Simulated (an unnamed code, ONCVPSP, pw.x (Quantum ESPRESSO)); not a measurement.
## From atom to crystal: ONCV potential for radium

ONCVPSP 4.0.1.1 (patched build) input, shortened (lines: element, Z, core and valence counts, functional; n l f; lmax; l rc ep ncon nbas qcut; lloc lpopt rc5 dvloc0; l nproj debl; icmod fcfact rcfact), PBE, scalar-relativistic:

```
  Ra 88.00   13    3        4      upf
    1    0    2.00
    2    0    2.00
    2    1    6.00
    3    0    2.00
    3    1    6.00
    3    2   10.00
    4    0    2.00
    4    1    6.00
    4    2   10.00
    4    3   14.00
    5    0    2.00
    5    1    6.00
    5    2   10.00
    6    0    2.00
    6    1    6.00
    7    0    2.00
    2
    0    2.45    0.00    4    8    4.50
    1    2.65    0.00    4    8    4.40
    2    2.45    0.40    4    7    4.70
    2    5    2.45    0.00
    0    3    1.60
    1    2    2.50
    2    0    3.20
    3    3.75    1.40
```

In the d channel the program set the typed energies aside and used 0.050 Ha.

Atomic tests: cutoffs needed: 7.8 Ha and 9.3 Ha (the cutoffs (Ha) at which the residual kinetic energy of the hardest occupied pseudo-wave falls to 1 and 0.1 mHa per electron); ghost test: no bound ghost flagged; GHOST(+) flagged for s at 247.7 eV; largest excitation error: -6.1 meV (all-electron minus pseudo) for 6s2 6p6 7s0, out of 4 test configurations.

Crystal test: fcc Ra in pw.x 7.5, no spin, 9³ k-points, Fermi–Dirac smearing 0.01 Ry, cutoffs 50/200 Ry. The reference is all-electron LAPW (unnamed code) with the same functional, mesh and smearing; V0 and B0 come from Birch–Murnaghan fits to the pressures at five volumes. Errors are pseudo minus all-electron; Δ is the rms difference of the E(V) curves that follow from these fits, minima aligned, over ±6 % about the mean V0. Mesh and smearing are coarse, so the numbers serve the comparison and aren't converged zero-temperature values; the lattice is a test structure that the element need not adopt.

| V (Å³/atom) | P all-electron (GPa) | P pseudo (GPa) |
| --- | --- | --- |
| 64.820 | 0.85 | 0.92 |
| 66.526 | 0.60 | 0.67 |
| 68.232 | 0.38 | 0.44 |
| 69.938 | 0.19 | 0.23 |
| 71.644 | 0.01 | 0.05 |

The all-electron pressure does not pass through zero within these volumes, so pressures are compared.

Pseudopotential: mean pressure error (GPa): +0.06.

At the middle volume, how do free energy and pressure move when the wave cutoff is lowered (ecutrho kept at four times it)?

```
cutoff (Ry)  shift of F (meV/atom)  shift of P (GPa)
         22                   +2.8             +0.00
         30                   +1.4             +0.00
         40                   +0.4             +0.00
```

The run at the middle volume (35 k-points, 7 iterations) took about 24 s on one core of a shared host (Neoverse-N1, 64 threads, 124 GiB, load 53).
